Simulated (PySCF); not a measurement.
A molecule has these computed properties:

| Quantity | Result |
|---|---|
| highest occupied level (PBE/def2-TZVPD, PySCF; gas phase, geometry ωB97X-D3(BJ)/def2-TZVP) | -14.90 eV |
| mean static polarisability (PBE/def2-TZVPD, PySCF; gas phase, geometry ωB97X-D3(BJ)/def2-TZVP) | 32.0 bohr³ |
| orbital gap (PBE/def2-TZVPD, PySCF; gas phase, geometry ωB97X-D3(BJ)/def2-TZVP) | 5.94 eV |
| highest occupied level (M06-2X/def2-TZVPD, PySCF; gas phase, geometry ωB97X-D3(BJ)/def2-TZVP) | -17.44 eV |
| mean static polarisability (M06-2X/def2-TZVPD, PySCF; gas phase, geometry ωB97X-D3(BJ)/def2-TZVP) | 29.8 bohr³ |
| orbital gap (M06-2X/def2-TZVPD, PySCF; gas phase, geometry ωB97X-D3(BJ)/def2-TZVP) | 9.92 eV |

### Question
Identify it.
(A) CH3AlF+ (SMILES [CH3][Al+][F])
(B) CHO+ (SMILES [CH+]=O)
(C) AlBr2+ (SMILES [Br][Al+][Br])
(D) C2H2ClF (SMILES C=C(F)Cl)

### Answer
A, CH3AlF+ (SMILES [CH3][Al+][F]). The others differ: C2H2ClF (SMILES C=C(F)Cl) has highest occupied level -6.48 eV (PBE/def2-TZVPD, PySCF; gas phase, geometry TPSSh-D3(BJ)/def2-SVP) and mean static polarisability 43.4 bohr³ (PBE/def2-TZVPD, PySCF; gas phase, geometry TPSSh-D3(BJ)/def2-SVP); CHO+ (SMILES [CH+]=O) has mean static polarisability 9.79 bohr³ (PBE/def2-TZVPD, PySCF; gas phase, geometry r2SCAN-D4/def2-TZVPD) and mean static polarisability 9.60 bohr³ (M06-2X/def2-TZVPD, PySCF; gas phase, geometry B3LYP-D3(BJ)/def2-TZVPD); AlBr2+ (SMILES [Br][Al+][Br]) has mean static polarisability 61.7 bohr³ (PBE/def2-TZVPD, PySCF; gas phase, geometry B3LYP-D3(BJ)/def2-TZVP) and orbital gap 4.20 eV (PBE/def2-TZVPD, PySCF; gas phase, geometry B3LYP-D3(BJ)/def2-TZVP).
